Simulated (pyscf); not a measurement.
## Concerted two-bond exchange: `[NH2][NH2]` + `[SiH2]` [singlet] → `[NH]=[SiH2]` + `[NH3]`

Gas phase, singlet surface, charge 0. Bonds broken: N1–N2, N1–H3. Bonds formed: N1–Si7, N2–H3. Structures and frequencies: ωB97X-D3(BJ)/def2-SVP in PySCF.

Transition state (Å):

```xyz
9

N     -0.2077     1.0484     0.2566
N      0.4640    -0.9803     0.1863
H      0.5730     0.5279     0.7337
H      0.0791     1.2903    -0.6886
H      0.4545    -1.1316    -0.8294
H     -0.4356    -1.3642     0.4957
Si    -1.6426     1.7150     0.9518
H     -1.8281     1.0511     2.2772
H     -2.8164     1.4072     0.0710
```

One imaginary mode, 1090i cm⁻¹; descent along it reached the two sides named, in the forms told below.

```csv
bond,change,reactant side (Å),saddle,product side
N1–N2,breaks,1.445,2.138,3.2
N1–H3,breaks,1.024,1.053,2.192
N1–Si7,forms,2.011,1.728,1.598
N2–H3,forms,2.000,1.608,1.026
```

Electronic energies relative to the separated reactants (kJ/mol):

```tsv
level	barrier	reaction energy	reverse barrier
ωB97X-D3(BJ)/def2-TZVP	48.5	-230.5	279.0
PBE/def2-TZVP	-64.4	-235.1	170.7
r²SCAN/def2-TZVP	-63.0	-255.1	192.1
B3LYP-D3(BJ)/def2-TZVP	-21.9	-233.9	211.9
PBE0-D3(BJ)/def2-TZVP	-9.7	-226.7	217.0
M06-2X/def2-TZVP	35.9	-225.2	261.1
ωB97M-D3(BJ)/def2-TZVP	45.8	-225.1	270.9
HF/def2-TZVP	189.5	-203.5	393.0
```

With ωB97M-D3(BJ)/def2-TZVP energies and thermal terms (ideal gas, 1 atm, RRHO with modes under 100 cm⁻¹ raised to 100, one conformer, R ln 2 for chiral ones without a mode under 150 cm⁻¹), in kJ/mol:

| T (K) | ΔH‡ | ΔG‡ | ΔH | ΔG |
|---|---|---|---|---|
| 298 | 39.7 | 80.6 | -228.2 | -226.7 |
| 600 | 43.5 | 120.6 | -226.6 | -225.7 |
| 900 | 47.4 | 158.3 | -225.7 | -225.5 |
| 1200 | 50.9 | 194.7 | -225.2 | -225.6 |

On the reactant side the descent ends in an adduct with a N–Si contact, 152.7 kJ/mol under the separated species and 201.1 kJ/mol under the saddle at ωB97X-D3(BJ)/def2-TZVP. At PBE, r²SCAN, B3LYP-D3(BJ), PBE0-D3(BJ) the saddle lies under the separated reactants, which points to a path from their complex (located at ωB97X-D3(BJ) alone). What is counted as formed (N–Si) is already present as a longer contact in the reactant adduct; forming that adduct is a step of its own. The products may also form a dative adduct at HN=SiH₂; it and routes through it were not searched. The same reactants have a lower exit, to H₂N–NH–SiH: [singlet] + H₂ (barrier +10.3 kJ/mol at ωB97M-D3(BJ)/def2-TZVP, against +45.8 kJ/mol here). HN=SiH₂ lies 76.0 kJ/mol over its isomer H₂N–SiH: [singlet] (electronic energy, ωB97M-D3(BJ)/def2-TZVP). One saddle was located; it need not be the lowest between these sides. The closed-shell reference is stable for the four separated species but unstable to symmetry breaking at the saddle, so closed-shell barriers can be too high; the reaction energies aren't touched by this.
